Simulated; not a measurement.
A nudged elastic band was laid between two geometries of CH5Al + H3P (11 atoms, charge 0, multiplicity 1).

Theory: RKS PBE-D4/def2-SVP.

```yaml
movable_images: 7
climbing_image: yes
spring: 5.0 eV/Å²
optimiser: quadratic models (default)
start_path: through a guess of the saddle point
force_threshold: 0.05 eV/Å
iteration_limit: 60
end_points: relaxed
```

Image 0:

```xyz
11
Properties=species:S:1:pos:R:3
Al -0.033 0.125 0.213
H -0.155 0.625 1.739
H 1.424 0.096 -0.462
C -1.662 -0.086 -0.876
H -2.511 -0.506 -0.298
H -1.994 0.914 -1.238
H -1.506 -0.714 -1.777
P 0.230 -3.009 1.017
H -0.634 -2.769 -0.109
H 1.399 -2.531 0.327
H -0.046 -1.722 1.634
```

Image 8:

```xyz
11
Properties=species:S:1:pos:R:3
Al 0.077 -0.676 -0.117
H -0.292 0.542 1.793
H 1.380 0.255 -0.224
C -1.659 -0.118 -0.862
H -2.514 -0.642 -0.384
H -1.829 0.976 -0.777
H -1.696 -0.366 -1.946
P 0.321 -2.849 0.785
H -0.483 -3.438 -0.257
H 1.564 -3.079 0.093
H -0.357 -0.182 2.066
```

Question: Which bonds break or form, and what moves?

Answer: Bonds broken: Al1–H2, P8–H11. Bonds formed: Al1–P8, H2–H11. CH5Al + H3P becomes CH6AlP + H2.

Question: What energy profile does the band end with?

Answer: The run converged. The highest image is number 4 of 0 to 8, 56.1 kJ/mol above the first end and 82.6 kJ/mol above the last; the last end lies 26.4 kJ/mol below the first. A vibrational analysis at the climbing image gives one clearly imaginary mode, 920i cm⁻¹: a first-order saddle point. The orbitals stay closed-shell, which can raise the energy where a bond breaks towards radicals; this wasn't checked here.

```csv
image,path coordinate (Å),energy (kJ/mol),Al1–H2 (Å),P8–H11 (Å),Al1–P8 (Å)
0,0.00,0.0,1.61,1.45,3.25
1,0.32,1.1,1.61,1.46,3.17
2,0.63,9.7,1.62,1.48,3.02
3,0.95,35.2,1.65,1.58,2.82
4,1.27,56.1,1.73,1.79,2.66
5,1.72,18.4,1.93,2.13,2.45
6,2.18,-14.7,2.13,2.48,2.38
7,2.63,-25.3,2.27,2.86,2.37
8,3.09,-26.4,2.30,3.04,2.37
```

Question: What is the geometry of the highest image?

Answer: 
```xyz
11
Properties=species:S:1:pos:R:3
Al 0.017 -0.259 0.052
H -0.203 0.059 1.736
H 1.487 0.199 -0.350
C -1.695 -0.092 -0.891
H -2.529 -0.508 -0.289
H -1.932 0.971 -1.105
H -1.677 -0.630 -1.862
P 0.181 -2.721 1.040
H -0.537 -2.893 -0.197
H 1.476 -2.657 0.416
H -0.077 -1.047 1.620
```

Question: What are the harmonic wavenumbers there?

Answer: 920i, 62, 123, 133, 282, 343, 467, 517, 544, 620, 666, 699, 713, 1000, 1043, 1154, 1172, 1376, 1380, 1520, 1673, 1902, 2321, 2353, 2967, 3064, 3071 cm⁻¹.

Time of the run: 110 s on 2 threads of Arm Neoverse V1, on a shared host, peak memory 0.13 GiB.
